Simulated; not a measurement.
We consider 1T (CdI2-type) TaSe2 (undistorted form, which takes a superstructure on cooling), described by r²SCAN (plane waves, PAW).

Numerical settings: plane-wave cutoff 560 eV, 18×18×10 k mesh (along the axes of the cell as run), Fermi–Dirac smearing 0.05 eV, scalar-relativistic PAW data made under PBE.

Shape and atoms are relaxed at each volume.

Pressure at four volumes; x = ln(V/23.260 Å³). One pressure is withheld.

| V (Å³/atom) | x | P (GPa) |
|---|---|---|
| 22.330 | -0.0408 | 1.071 |
| 23.260 | 0.0000 | 0.002 |
| 23.725 | 0.0198 | -0.308 |
| 24.190 | 0.0392 | ? |

Question: Pass a parabola P(x) through the three rows shown, estimate the bulk modulus and its pressure derivative near zero pressure, and predict the withheld pressure.

Answer: Slopes between the rows: (0.002 − (1.071))/(0.0000 − (-0.0408)) = -26.20 and (-0.308 − (0.002))/(0.0198 − (0.0000)) = -15.66 GPa. Their difference over the span 0.0606 is c = 10.54/0.0606 = 173.9 GPa, so P(x) = 1.071 + (-26.20)(x − (-0.0408)) + 173.9 (x − (-0.0408))(x − (0.0000)). At the middle row B = −dP/dx = −[-26.20 + 173.9 × 0.0408] = 19.1 GPa, and B′ = dB/dP = 2c/B = 18.2. At x = 0.0392 the parabola gives -0.480 GPa; the run gives -0.525 GPa. The Birch–Murnaghan fit to the energies at all volumes has B0 = 19.1 GPa and B′ = 16.3.

Note: the cell comes from a level without a dispersion term, which matters for the spacing of layers, chains or molecules; the relaxation could not lower the start's symmetry, so the cell can be a saddle point above a distorted one; the bulk modulus comes from volumes at which shape and atoms were relaxed; the cell has widely spaced layers and the level no dispersion term, so their spacing and the moduli can rest on weak binding.

Spin–orbit coupling is not included; it can open a gap where bands touch, and shift volumes and moduli.
